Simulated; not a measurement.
System: antifluorite Na₂Se. Method: r²SCAN-D4 (PAW).

Input:

Input:
```yaml
crystal:
  lattice:
    - [0.0, 3.4266933806, 3.4266933806]
    - [3.4266933806, 0.0, 3.4266933806]
    - [3.4266933806, 3.4266933806, 0.0]
  atoms:
    - { symbol: Na, position: [0.25, 0.25, 0.25] }
    - { symbol: Na, position: [0.75, 0.75, 0.75] }
    - { symbol: Se, position: [0.0, 0.0, 0.0] }
basis:
  ecutwfc: 560
  ecutrho_ratio: 4
  xc_grid: 3
kpoints:
  mp_grid: { grid: [8, 8, 8] }
hamiltonian:
  xc: r2scan
  dispersion: d4
  pseudopotentials: { kind: paw }
scf:
  occupations: { method: fermi_dirac, width: 0.01 }
  convergence: { dr2_threshold: 0.0000000003 }
output:
  forces: true
  stress: true
  eigenvalues: true
```

Excerpt of the program's output:

```
Crystal: 3 atoms, lattice volume = 80.474 Å³
Basis set: ecut = 560 eV, 2421 PW (Γ), exchange–correlation on 120×120×120 points (27 copies of the dense FFT grid, shifted against one another)
Bands: 21, of which v1, the nominal top of the filled ones, is band 17 counted from 1 (16 counted from 0)
Symmetry: 48 space group operations
Space group: Fm-3m (ITA 225), of the structure as read, at distance tolerance 4.3e-5 Å
k-points: 29 of 512
Functional: x = r2scan, c = r2scan; τ floored in thin density (d = 2e-4 eV/Å³)
SCF iter   1: F=—  HF=-8459.237237 eV  |F-HF|=—  |Δ(HF+E_count)|=         —  Δρ=6.63e-3  dr2=1.99e-2  dr2_τ=4.64e-3
SCF iter   2: F=—  HF=-8459.244729 eV  |F-HF|=—  |Δ(HF+E_count)|=   7.49e-3  Δρ=1.55e-3  dr2=1.04e-3  dr2_τ=4.66e-4
  ...
SCF iter   6: F=—  HF=-8459.245271 eV  |F-HF|=—  |Δ(HF+E_count)|=   4.21e-7  Δρ=4.08e-6  dr2=4.68e-9  dr2_τ=2.22e-9
SCF iter   7: F=-8459.245271 eV  HF=-8459.245271 eV  |F-HF|=1.09e-11  |Δ(HF+E_count)|=   1.27e-8  Δρ=1.63e-7  dr2=8.75e-12  dr2_τ=9.52e-13
SCF 1 converged in 7 iterations: F = -8459.245271 eV  dr2 = 8.75e-12
SCF converged after 7 iterations
Free energy (F): -8459.245271 eV
Internal energy: -8459.245271 eV  (E = F + TS)
E sigma→0 (E₀):  -8459.245271 eV
Fermi energy:    3.549735 eV
--- Forces (eV/Å), atoms counted from 1 ---
  atom   1  Na    -0.00000000     0.00000000    -0.00000000
  atom   2  Na    -0.00000000    -0.00000000     0.00000000
  atom   3  Se    -0.00000000    -0.00000000    -0.00000000
--- Stress (GPa, compression-positive) ---
       -0.964727       0.000000      -0.000000
        0.000000      -0.964727       0.000000
       -0.000000      -0.000000      -0.964727
  P = ⅓ Tr σ = -0.9647 GPa (-9.647 kbar)
```

The cell is one volume of an energy–volume scan, off the minimum.

The PAW data were made under PBE.

Cost on a shared machine: roughly 12 core-seconds.
